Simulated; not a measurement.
**How far a parabola holds: energy against volume of cubic perovskite BaSnO3**

System: cubic perovskite BaSnO3. Method: PBEsol (plane waves, PAW). Settings: plane-wave cutoff 520 eV, 8×8×8 k mesh, Fermi–Dirac smearing 0.01 eV, scalar-relativistic PAW data made under PBE. The cell has no free parameter but its volume, all volumes share cutoff and mesh, and the runs aren't spin-polarised. Energies are free energies at the run's smearing, counted from the lowest row; static lattice.

```csv
V (Å³/atom),E (meV/atom)
13.167,?
13.447,11.44
13.727,2.74
14.007,0.00
14.287,2.54
14.568,9.79
```

Task: Using a parabola, estimate the missing E at V = 13.167 from the other rows, showing the fit.

Result: With u = V - 14.0, the rows have u = -0.5530, -0.2730, 0.0070, 0.2870, 0.5680. Least squares gives E = 0.005 - 1.750·u + 33.806·u². Residuals (row less fit): 0.129, -0.262, 0.006, 0.253, -0.128; standard error 0.288 (degrees of freedom: 2). The fitted curve has its minimum at V = 14.0, where E = -0.02. Its curvature is d²E/dV² = 2 × 33.806 meV/Å⁶, so B = V0·d²E/dV² × 0.1602 = 152 GPa. At the withheld row, u = -0.8330, so E = 0.005 - 1.750 × (-0.8330) + 33.806 × (-0.8330)² = 24.920 meV/atom. The calculation gives 26.84 meV/atom, 1.920 meV/atom above the prediction (7.2 % of the range of E in the table). The row lies outside the fitted rows, so this is an extrapolation. From the scatter of the fitted rows alone, a prediction at this place has a standard error of 0.681 meV/atom, so the miss is 2.8 times that.

The residuals are curvature that a parabola lacks, not noise. A solid that stiffens under compression and softens on expansion lies above the parabola at the compressed end and under it at the expanded end, as this row does. A third-order Birch-Murnaghan fit to the whole scan has B0 = 151 GPa. Only scans are tabulated whose curvature falls smoothly with volume, and where the parabola meets the shown rows within 5 % of their range and misses the end by 0.1 meV or more.

Note: the relaxation could not lower the start's symmetry, so the cell can be a saddle point above a distorted one.

Spin–orbit coupling is not included.
